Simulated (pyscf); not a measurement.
This saddle point was located with ωB97X-D3(BJ)/def2-SVP in PySCF.

```
B
N 1 1.3591
H 2 1.0138 1 128.21
H 1 1.2089 2 138.45 3 0.01
N 1 1.5850 4 123.60 2 179.99
H 5 1.0203 1 117.16 4 66.26
H 5 1.0203 6 109.06 1 136.06
H 5 1.2466 6 118.92 7 140.83
```
Charge 0, spin multiplicity 1.

Surface: singlet, charge 0. Lowest wavenumbers (cm⁻¹): 1567i, 403, 621, 731, 813.

Task: Which two sides does it connect, and which bonds change?

Result: HB=NH + NH₃ <-> H₂N–BH–NH₂, an addition across a multiple bond or ene-type step read from left to right: H–N broken and B–N, H–N formed. At CCSD(T)/def2-TZVPP + ΔMP2(QZVPP) it lies +0.24 eV from the left side and +2.58 eV from the right (each side as separated species at their lowest minima found). On the reactant side the descent ends in an adduct with a B–N contact, 0.43 eV under the separated species and 0.56 eV under the saddle at ωB97X-D3(BJ)/def2-TZVP. On the product side the descent ends in another minimum, of other shape or electronic state, 0.62 eV over the lowest minimum found and 2.03 eV under the saddle at ωB97X-D3(BJ). What is counted as formed (B–N) is already present as a longer contact in the reactant adduct; forming that adduct is a step of its own. At ωB97X-D3(BJ) the barrier from the zero used here is 0.13 eV. This is the saddle that the search found; another between the same sides may lie lower. The CCSD(T) − MP2 part came from the unnamed code, without density fitting, on the same reference.
